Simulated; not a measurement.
We consider cubic perovskite KNbO3 (cubic high-temperature phase), described by PBE-D3(BJ) (PAW).

Settings: plane-wave cutoff 520 eV, 8×8×8 k mesh, Fermi–Dirac smearing 0.01 eV, no spin polarisation, scalar-relativistic PAW data made under PBE.

Energies at three volumes about the minimum:

```json
[
 {"V (Å³/atom)": "12.581", "E − E_lowest (meV/atom)": "3.04"},
 {"V (Å³/atom)": "12.837", "E − E_lowest (meV/atom)": "0.00"},
 {"V (Å³/atom)": "13.094", "E − E_lowest (meV/atom)": "2.82"}
]
```

Fit a parabola by hand: where is the minimum, what lattice constant follows, and what is the bulk modulus?

Slopes: (0.00 − 3.04)/(12.837 − 12.581) = -11.875 and (2.82 − 0.00)/(13.094 − 12.837) = 10.973 meV/Å³. Curvature E″ = 2 × (10.973 − (-11.875))/(13.094 − 12.581) = 89.076 meV/Å⁶. From the middle of the first interval, the slope vanishes at V0 = 12.7090 − (-11.875)/89.076 = 12.842 Å³/atom. B = V0 E″ = 12.842 × 89.076 meV/Å³ × 0.1602 GPa per meV/Å³ = 183 GPa. With 5 atoms in the cube, a = (5 × 12.842)^(1/3) = 4.004 Å. The full Birch–Murnaghan fit to all volumes gives V0 = 12.837 Å³/atom and B0 = 183 GPa.

Note: the relaxation could not lower the start's symmetry, so the cell can be a saddle point above a distorted one.

The program is a quantum-chemistry and plane-wave code.
